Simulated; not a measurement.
in.yaml

```yaml
crystal:
  periodic: [false, false, false]
  atoms:
    - {symbol: Ge, position_ang: [0.000000, -0.033402, 0.707833]}
    - {symbol: Cl, position_ang: [0.000000, 0.024074, -1.474553]}
    - {symbol: H, position_ang: [0.000000, 1.560437, 0.853542]}
basis:
  gaussian: {orbitals: 6-31G, point_charges: [{charge: 0.50, position_ang: [3.659, -0.220, -0.939]}]}
correlation: {method: sc_nevpt2, electrons: all, active_space: {window: {electrons: 2, orbitals: 2}}}
scf: {lower_state_search: off}
magnetization: {spin_polarized: true, initial_magnetization: 0}
```

```sh
$ dft run in.yaml --threads 1 --pin off --events-out ev --progress --plain --max-ram 2393MiB
```

Q: One thing in this input was set wrong on purpose, beside settings that are merely unusual. What is the gravest fault, and what does the program do?

A: Active space on unrestricted orbitals. How the run ends: refused.
```
Error: invalid value for `correlation.active_space`: it starts from restricted Hartree–Fock orbitals; set hamiltonian.xc: hf without magnetization.spin_polarized
```

Time and hardware: the run behind this (3 atoms in its input) lasted 0.03 s of wall time on one thread of Arm Neoverse V2. The host was shared, so the time is rough. The program was a development build.
